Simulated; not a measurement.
## Molecular dynamics of C₂H₃ClO

input.yaml

```yaml
crystal:
  periodic: [false, false, false]
  atoms:
    - { symbol: Cl, position_ang: [-2.042401, 0.672416, 0.204201] }
    - { symbol: C, position_ang: [-0.441609, 0.664815, -0.428288] }
    - { symbol: C, position_ang: [0.548839, -0.066145, 0.401172] }
    - { symbol: O, position_ang: [0.213642, -1.007373, -0.605539] }
    - { symbol: H, position_ang: [-0.032149, -0.208397, -1.390988] }
    - { symbol: H, position_ang: [0.223491, -0.409172, 1.391611] }
    - { symbol: H, position_ang: [1.591387, 0.285856, 0.382229] }
basis:
  gaussian: { orbitals: def2-SVP }
hamiltonian:
  xc: pbe0
  dispersion: d4
md:
  timestep: 0.5
  n_steps: 200
  ensemble: nve
  temperature: 300.0
  initial_velocities: maxwell_boltzmann
  seed: 5325
```

Command:

```bash
$ dft run input.yaml --threads 1 --pin off --max-ram 2048MiB --backend cpu --events-out ev --progress --plain --runs-dir out
```

It starts at the highest image of a converged band. Of that band: Neighbouring images differ by up to 1.6 eV, so the band resolves the path poorly. A vibrational analysis at the climbing image gives one clearly imaginary mode, 1263i cm⁻¹: a first-order saddle point.

Output, in part (step lines, the closing report, with atoms numbered from 0):

```
md step     0: t =     0.00 fs  T =   300.0 K  F+E_penalty+E_count = -16672.40160286 eV  E_kin = 0.193890 eV  conserved = -16672.20771286 eV  (26 SCF iters)
md step     1: t =     0.50 fs  T =   295.6 K  F+E_penalty+E_count = -16672.39873780 eV  E_kin = 0.191065 eV  conserved = -16672.20767311 eV  (33 SCF iters)
md step     2: t =     1.00 fs  T =   282.5 K  F+E_penalty+E_count = -16672.39014019 eV  E_kin = 0.182560 eV  conserved = -16672.20757992 eV  (33 SCF iters)
md step     3: t =     1.50 fs  T =   262.7 K  F+E_penalty+E_count = -16672.37724524 eV  E_kin = 0.169788 eV  conserved = -16672.20745751 eV  (34 SCF iters)
md step     4: t =     2.00 fs  T =   239.2 K  F+E_penalty+E_count = -16672.36195855 eV  E_kin = 0.154626 eV  conserved = -16672.20733228 eV  (34 SCF iters)
md step     5: t =     2.50 fs  T =   215.1 K  F+E_penalty+E_count = -16672.34624447 eV  E_kin = 0.139018 eV  conserved = -16672.20722603 eV  (34 SCF iters)
md step     6: t =     3.00 fs  T =   192.8 K  F+E_penalty+E_count = -16672.33177372 eV  E_kin = 0.124620 eV  conserved = -16672.20715351 eV  (27 SCF iters)
md step     7: t =     3.50 fs  T =   174.2 K  F+E_penalty+E_count = -16672.31968609 eV  E_kin = 0.112566 eV  conserved = -16672.20712036 eV  (27 SCF iters)
[... lines left out ...]
Total energy: -16673.58162253 eV, -612.7428228683 hartree
Atom 0 at    -2.045373     0.671418     0.210798 Å, force     0.771382    -0.633610    -1.068437 eV/Å
Atom 1 at    -0.382193     0.329976    -0.615340 Å, force     0.009750     6.194155     3.612454 eV/Å
Atom 2 at     0.597172    -0.043412     0.475003 Å, force     0.903356    -0.541868    -0.345716 eV/Å
Atom 3 at     0.134003    -0.876289    -0.557780 Å, force    -0.534303    -1.839791    -1.791381 eV/Å
Atom 4 at    -0.015311     1.517157    -0.923674 Å, force    -0.991615    -3.966976    -0.919287 eV/Å
Atom 5 at     0.209760    -0.312885     1.504776 Å, force     0.722658     0.436877    -1.036074 eV/Å
Atom 6 at     1.672941     0.137497     0.160798 Å, force    -0.881228     0.351213     1.548440 eV/Å
Dipole moment:     0.447069     0.200184     0.089139 e Å
```

The steps, from the saved trajectory:

| time (fs) | T (K) | potential energy less start (eV) | conserved less start (meV/atom) |
| --- | --- | --- | --- |
| 0 | 300 | 0.000 | 0.00 |
| 3 | 193 | 0.070 | 0.08 |
| 6 | 143 | 0.102 | 0.08 |
| 9 | 361 | -0.038 | 0.18 |
| 12 | 1303 | -0.647 | 0.13 |
| 15 | 2682 | -1.542 | -0.38 |
| 18 | 2934 | -1.704 | -0.21 |
| 21 | 3028 | -1.765 | -0.21 |
| 24 | 3069 | -1.792 | -0.38 |
| 27 | 2281 | -1.280 | 0.01 |
| 30 | 1715 | -0.915 | -0.08 |
| 33 | 1623 | -0.855 | 0.05 |
| 36 | 2654 | -1.522 | -0.15 |
| 39 | 3644 | -2.165 | -0.58 |
| 42 | 2895 | -1.679 | -0.28 |
| 45 | 1901 | -1.035 | -0.06 |
| 48 | 1477 | -0.759 | 0.22 |
| 51 | 2677 | -1.542 | -0.92 |
| 54 | 2501 | -1.424 | -0.18 |
| 57 | 2585 | -1.478 | -0.16 |
| 60 | 2806 | -1.626 | -0.92 |
| 63 | 1343 | -0.672 | 0.22 |
| 66 | 1476 | -0.761 | -0.05 |
| 69 | 2388 | -1.350 | -0.08 |
| 72 | 3814 | -2.276 | -0.68 |
| 75 | 3072 | -1.794 | -0.37 |
| 78 | 1398 | -0.708 | 0.20 |
| 81 | 1546 | -0.804 | 0.23 |
| 84 | 3261 | -1.919 | -0.77 |
| 87 | 2896 | -1.680 | -0.31 |
| 90 | 2070 | -1.144 | -0.03 |
| 93 | 2105 | -1.167 | -0.12 |
| 96 | 2827 | -1.639 | -0.86 |
| 99 | 2224 | -1.243 | 0.04 |

The run went to its last step. The conserved energy stayed within 0.93 meV per atom of its start (net change 0.094 meV per atom), so the integration is sound. The kinetic energy rose, since the run started high on the potential surface and went downhill. A run of 0.1 ps of so small a system gives no equilibrium averages. The orbitals stay closed-shell, which can raise the energy where a bond breaks towards radicals; this wasn't checked here.

Between its relaxed ends the band would form O4–H5 and break C2–O4, C2–H5. These pairs go: O4–H5 1.15 → 2.43 Å, C2–O4 1.80 → 1.31 Å, C2–H5 1.36 → 1.28 Å. In the last frame they stand as before the step (other bonds may differ from the relaxed reactants and products). It ends as one piece, C2H3ClO. Pairs count as bonded within 1.25 times the sum of covalent radii (0.12 Å more for H–H).

Last frame:

```xyz
7
Properties=species:S:1:pos:R:3
Cl -2.045 0.671 0.211
C -0.382 0.330 -0.615
C 0.597 -0.043 0.475
O 0.134 -0.876 -0.558
H -0.015 1.517 -0.924
H 0.210 -0.313 1.505
H 1.673 0.138 0.161
```

Run time: 8.4 min on 1 thread of Arm Neoverse V1 (shared host), peak memory 0.14 GiB.
